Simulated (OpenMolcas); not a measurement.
# NOF (nitrosyl fluoride): a chain of runs, part 2 of 2

OpenMolcas 26.06. The steps go on from the part before.

### Step 5. The energy at SC-NEVPT2(4,4)/STO-3G (run 4)

Contents of mol.xyz:

```xyz
3

O      2.057066    -0.477172     1.081908
N      1.323096    -1.201882     0.599148
F     -1.028520     0.238580    -0.540950
```

Contents of step4.inp:

```
* FNO NEVPT2

&GATEWAY
  BASLIB
  $CurrDir
  COORD
  mol.xyz
  BASIS
  STO-3G
  GROUP
  NoSym

&SEWARD

&RASSCF
  FILEORB
  $CurrDir/step2.RasOrb
  SPIN
  1
  NACTEL
  4 0 0
  INACTIVE
  10
  RAS2
  4
  ORBLISTING
  Nothing
  ORBAPPEAR
  Compact

&CASPT2
  SC-NEVPT2
  FROZEN
  3
```

The basis set STO-3G is read from a file made from the Basis Set Exchange's data (not shown).

Started as:

```console
export MOLCAS_MEM=1860
pymolcas step4.inp > step4.log
```

Standard output, shortened:

```text
--- Start Module: gateway ---
[...]
--- Stop Module: gateway /rc=_RC_ALL_IS_WELL_ ---
[...]
      Basis functions           15
[...]
--- Start Module: rasscf ---
[...]
      Number of active orbitals                  4
[...]
      Spin quantum number                      0.0
[...]
      Active orbitals                            4
[...]
      Number of CSFs                            20
[...]
      Number of root(s) required                 1
[...]
      Convergence after  4 iterations
[...]
      printout of CI-coefficients larger than  0.05 for root  1
      energy=    -225.558055
      conf/sym  1111     Coeff  Weight
             1  2200  -0.68839 0.47388
             6  2020   0.68657 0.47138
            14  0202   0.16262 0.02645
            20  0022  -0.16219 0.02630
      Natural orbitals and occupation numbers for root  1
      sym 1:   1.892506   1.002642   0.997361   0.107491
      ************************************************************************************************************************
      *                                                    Final results                                                     *
[...]
::    RASSCF root number  1 Total energy:   -225.55805490
[...]
      Total electronic charge=   24.000000
      Total            charge=   -0.000000
[...]
      Dipole Moment (debye):
      Origin of the operator (angstrom)=    0.6509   -0.4068    0.3147
                   X=  2.5776E-01               Y=  2.5454E-01               Z=  1.6950E-01           Total=  3.9995E-01
      Quadrupole Moment (debye*angstrom):
[...]
--- Stop Module: rasscf /rc=_RC_ALL_IS_WELL_ ---
--- Start Module: caspt2 ---
[...]
 ###    WARNING: User changed nr of frozen orbitals.                         ###
 ###############################################################################
[...]
      E2 (Variational):          -0.0650062989
[...]
      E2 (Variational):          -0.0647034245
      Total energy:            -225.6227583267
[...]
      Reference weight:           0.97265
[...]
::    SC-NEVPT2 Root  1     Total energy:   -225.62275833
[...]
--- Stop Module: caspt2 /rc=_RC_ALL_IS_WELL_ ---
[...]
```

Wall time 1.6 s (1 thread of Arm Neoverse V1, shared host); peak memory 0.37 GiB.

### Step 6. A single-point energy at MRCI(4,4)/STO-3G (run 5)

mol.xyz is that of step 5.

Contents of step5.inp:

```
* FNO MRCI
>>> EXPORT MOLCAS_PRINT=2
&GATEWAY
BasLib=$CurrDir
Coord=mol.xyz
Basis=STO-3G
Group=NoSym
&SEWARD
&RASSCF
FileOrb=$CurrDir/step2.RasOrb
Spin=1
Nactel=4 0 0
Inactive=10
Ras2=4
OrbListing=Nothing
OrbAppear=Compact
&MOTRA
LumOrb
Frozen=3
&GUGA
Electrons=18
Spin=1
Inactive=7
Active=4
CIAll=1
&MRCI
SDCI
```

The basis set STO-3G is read from a file made from the Basis Set Exchange's data (not shown).

Started as:

```console
export MOLCAS_MEM=1860
pymolcas step5.inp > step5.log
```

Standard output, shortened:

```text
--- Start Module: gateway ---
[...]
--- Stop Module: gateway /rc=_RC_ALL_IS_WELL_ ---
[...]
      Basis functions           15
[...]
      Number of active orbitals                  4
[...]
      Spin quantum number                      0.0
[...]
      Active orbitals                            4
[...]
      Number of CSFs                            20
[...]
      Number of root(s) required                 1
[...]
      Convergence after  4 iterations
[...]
      printout of CI-coefficients larger than  0.05 for root  1
      energy=    -225.558055
      conf/sym  1111     Coeff  Weight
             1  2200  -0.68839 0.47388
             6  2020   0.68657 0.47138
            14  0202   0.16262 0.02645
            20  0022  -0.16219 0.02630
      Natural orbitals and occupation numbers for root  1
      sym 1:   1.892506   1.002642   0.997361   0.107491
      ************************************************************************************************************************
      *                                                    Final results                                                     *
[...]
::    RASSCF root number  1 Total energy:   -225.55805490
[...]
      Dipole Moment (debye):
      Origin of the operator (angstrom)=    0.6509   -0.4068    0.3147
                   X=  2.5776E-01               Y=  2.5454E-01               Z=  1.6950E-01           Total=  3.9995E-01
      Quadrupole Moment (debye*angstrom):
[...]
      *** WARNING: Default frozen orbitals is overwritten by user input.
      *** Default values:   3
[...]
--- Start Module: guga ---
[...]
--- Stop Module: guga /rc=_RC_ALL_IS_WELL_ ---
--- Start Module: mrci ---
[...]
       (But an ACPF correction will be computed)
       USE THE DEFAULT ACPF G-VALUE GFAC=  0.11111111111111110
[...]
                      CI ENERGY:  -225.63768377
[...]
                ACPF CORRECTION:    -0.00383995
[...]
      Total electronic charge=   24.000000
      Total            charge=   -0.000000
[...]
     ACPF CORRECTION:     -0.00383995
[...]
  CI State   1     Total energy:   -225.63768377     QDav:     -0.00434614     QACPF:     -0.00383995
[...]
--- Stop Module: mrci /rc=_RC_ALL_IS_WELL_ ---
[...]
```

Run time: 3 s. Hardware: 1 thread of Arm Neoverse V1, shared host; peak memory 0.37 GiB.

### Step 7. Results

What follows sums up all 2 parts.

```
                                                    quantity                value
                             run 1, UHF/STO-3G: total energy        -225.51301 Eh
                            run 1, UHF/STO-3G: dipole moment               0.24 D
                              run 1, UHF/STO-3G: HOMO energy             -8.71 eV
                              run 1, UHF/STO-3G: LUMO energy              6.62 eV
                            run 1, UHF/STO-3G: HOMO–LUMO gap             15.33 eV
                                     run 1, UHF/STO-3G: ⟨S²⟩                1.157
                     run 2, CASSCF(4,4)/STO-3G: total energy        -225.55805 Eh
   run 2, CASSCF(4,4)/STO-3G: dipole moment (CASSCF density)               0.40 D
                  run 4, SC-NEVPT2(4,4)/STO-3G: total energy        -225.62276 Eh
run 4, SC-NEVPT2(4,4)/STO-3G: dipole moment (CASSCF density)               0.40 D
                       run 5, MRCI(4,4)/STO-3G: total energy        -225.63768 Eh
     run 5, MRCI(4,4)/STO-3G: dipole moment (CASSCF density)               0.40 D
                                   run 3, CASPT2(4,4)/STO-3G  no result (crashed)
```

What this shows: ⟨S²⟩ (run 1, UHF/STO-3G) is 1.16 where a pure singlet has 0.00: the reference is spin-contaminated. 1 of the 5 runs did not end normally.
